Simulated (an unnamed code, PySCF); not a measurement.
System: C2H8ClSi2, charge 0, multiplicity 2. It need not be the lowest isomer of its formula. SMILES: C[SiH](C)[SiH]Cl
Structure (B3LYP-D3(BJ)/def2-TZVP (unnamed code) minimum search):
```
Si
H 1 1.4872
C 1 1.8764 2 110.40
H 3 1.0909 1 111.32 2 54.79
H 3 1.0917 4 108.04 1 -121.38
H 3 1.0922 4 108.21 5 -116.83
C 1 1.8804 2 110.10 3 -123.12
H 7 1.0908 1 111.38 2 -55.77
H 7 1.0914 8 108.13 1 121.43
H 7 1.0930 8 108.21 9 117.04
Si 1 2.3503 2 106.73 7 -119.62
H 11 1.4907 1 115.68 2 61.36
Cl 11 2.0927 12 105.80 1 -118.98
```
Charge 0, spin multiplicity 2.


Property: enthalpy of formation at 298 K (from the atomisation energy, B3LYP-D3(BJ)/def2-TZVP harmonic zero-point and thermal terms from PySCF, and the atoms' enthalpies of formation in the G2/97 table, which holds older values for B and Si; no spin-orbit terms, and no core term in the frozen-core levels), in kcal/mol. Valence correlation only, unless marked. UHF or UKS for open shells. No spin-orbit coupling. No relativistic terms. The coupled-cluster limit lacks core correlation, which all-electron functionals hold. Basis-set limits of correlation are two-point, X^-3; Hartree-Fock from the larger set.

```tsv
level	program	enthalpy of formation at 298 K (kcal/mol)	minus last row
HF/6-31G	unnamed code	314.6	334.1
PBE/def2-TZVPD	unnamed code	-19.7	-0.2
PBE-D3(BJ)/def2-TZVPD	unnamed code + dftd3	-27.9	-8.4
BLYP-D3(BJ)/def2-TZVPD	unnamed code + dftd3	-8.6	10.9
revPBE-D4/def2-TZVPD	unnamed code + dftd4	-9.5	10.0
B3LYP-D3(BJ)/def2-TZVPD	unnamed code + dftd3	-19.3	0.2
PBE0/def2-TZVP	unnamed code	-13.8	5.7
BHLYP-D3(BJ)/def2-TZVPD	unnamed code + dftd3	-2.9	16.6
HSE06-D4/def2-TZVPD	unnamed code + dftd4	-21.6	-2.1
CAM-B3LYP-D4/def2-TZVPD	unnamed code + dftd4	-19.4	0.1
CAM-B3LYP/def2-TZVPD	unnamed code	-12.2	7.3
B2GP-PLYP/def2-TZVPD	unnamed code	0.9	20.4
RPA@PBE/cc-pV(Q+d)Z	unnamed code	39.8	59.3
SCS-MP2/6-31G*	unnamed code	94.4	113.9
CCSD(T)/CBS(cc-pV(T+d)Z,cc-pV(Q+d)Z)	unnamed code	-19.5	0.0
```
